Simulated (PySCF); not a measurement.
A molecule has these computed properties:

| Property | Result |
|---|---|
| mean static polarisability (PBE/def2-TZVPD, PySCF; gas phase, geometry B3LYP-D3(BJ)/def2-TZVP) | 30.3 bohr³ |
| mean static polarisability (M06-2X/def2-TZVPD, PySCF; gas phase, geometry PBE-D3(BJ)/def2-TZVP) | 29.8 bohr³ |
| highest occupied level (PBE/def2-TZVPD, PySCF; gas phase, geometry B3LYP-D3(BJ)/def2-TZVP) | -14.73 eV |
| orbital gap (PBE/def2-TZVPD, PySCF; gas phase, geometry B3LYP-D3(BJ)/def2-TZVP) | 5.77 eV |
| orbital gap (M06-2X/def2-TZVPD, PySCF; gas phase, geometry PBE-D3(BJ)/def2-TZVP) | 10.53 eV |
| highest occupied level (M06-2X/def2-TZVPD, PySCF; gas phase, geometry PBE-D3(BJ)/def2-TZVP) | -17.27 eV |

### Question
Identify it.
(A) C2H6N+ (SMILES C=[NH+]C)
(B) CF+ (SMILES [C]F, charge +1)
(C) H6AgN2+ (SMILES [NH3]->[Ag+]<-[NH3])
(D) C2H4+ (SMILES C=C, charge +1, multiplicity 2)

### Answer
A, C2H6N+ (SMILES C=[NH+]C). The others differ: CF+ (SMILES [C]F, charge +1) has mean static polarisability 8.49 bohr³ (PBE/def2-TZVPD, PySCF; gas phase, geometry PBE0-D3(BJ)/def2-TZVPD) and highest occupied level -20.11 eV (PBE/def2-TZVPD, PySCF; gas phase, geometry PBE0-D3(BJ)/def2-TZVPD); C2H4+ (SMILES C=C, charge +1, multiplicity 2) has mean static polarisability 19.8 bohr³ (M06-2X/def2-TZVPD, PySCF; gas phase, geometry B3LYP-D3(BJ)/def2-TZVP) and mean static polarisability 20.2 bohr³ (PBE/def2-TZVPD, PySCF); H6AgN2+ (SMILES [NH3]->[Ag+]<-[NH3]) has mean static polarisability 43.5 bohr³ (PBE/def2-TZVPD, PySCF; gas phase, geometry B3LYP-D3(BJ)/def2-SVP) and highest occupied level -11.02 eV (PBE/def2-TZVPD, PySCF; gas phase, geometry B3LYP-D3(BJ)/def2-SVP).
